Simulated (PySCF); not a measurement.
**Dipole moment and polarisability of 3-oxetanone**

Compound: 3-oxetanone, C3H4O2.
Numbering: `[O:1]=[C:2]1[CH2:3][O:4][CH2:5]1` (hydrogens: H6, H7 on C3; H8, H9 on C5)

Cartesian coordinates in Å at the GFN2-xTB, normal-mode sample at 600 K level; atoms count from 1:
```
atom  x, y, z in Å
O1    -0.3602    1.8163   -0.8167
C2    -0.0332    0.7222   -0.4372
C3    -0.7543   -0.6243   -0.4000
O4     0.0675   -0.9976    0.5733
C5     0.9720    0.1264    0.5262
H6    -0.6716   -1.1286   -1.4283
H7    -1.7760   -0.6193    0.0282
H8     1.9804   -0.1867    0.2003
H9     0.7776    0.6426    1.4933
```

Level: PBE0/def2-SVPD (PySCF), static field, nuclei fixed, core orbitals frozen in the response. The polarisability tensor in these axes (au):

```
x   41.21  1.12  4.80
y    1.12 44.69 -1.60
z    4.80 -1.60 38.44
```

Problem. Diagonalise the tensor; give its mean and Δα, where Δα² is half the sum of the squared differences of the eigenvalues.

Solution. Principal values 34.45, 44.81 and 45.08 au; mean 41.45 au = 6.14 Å³ = 6.83 × 10⁻⁴⁰ C²·m²/J; Δα = 10.50 au (25 % of the mean).

Problem. What is the dipole moment, and where does it point?

Solution. (0.95, -1.23, 0.36) D, 1.60 D in size, pointing from the negative to the positive side. Measured along this direction, the outermost atoms are O1 at the negative end and H8 at the positive end.

Problem. Give the eigenvalues of the traceless quadrupole moment Θ = ½Σq(3rr − r²1), origin at the centre of nuclear charge.

Solution. -12.14, 5.22, 6.92 D·Å. The values depend on the origin, since the dipole doesn't vanish. The electronic extent ⟨r²⟩ about the same centre is 335 bohr², a root-mean-square distance of 1.57 Å for the 38 electrons.

Problem. Sum over states: ᾱ = Σ f/ω², ω in Eh. What share falls to these 5 lowest TDDFT singlets (eV, f)? 4.24, 0.0002; 5.49, 0.0062; 6.81, 0.0276; 7.10, 0.0193; 7.21, 0.0109.

Solution. They add up to 1.04 au, 2.5 % of the 41.45 au; the largest single term is 0.44 au, from the state at 6.81 eV. Terms in order: 0.01, 0.15, 0.44, 0.28, 0.16 au. Higher excitations give the rest. The strengths listed sum to 0.064.

Problem. What depolarisation ratio follows for Rayleigh scattering of linearly polarised light, taking the static tensor?

Solution. ρ = 3Δα²/(45ᾱ² + 4Δα²) = 330.4/(77307 + 440.6) = 0.00425.

This is a thermally displaced structure (GFN2-xTB, normal-mode sample at 600 K), isolated molecule.

The TDDFT PBE0/def2-SVPD run behind this (9 atoms in its input) took 8.4 s (wall time) on one thread (processor not recorded).
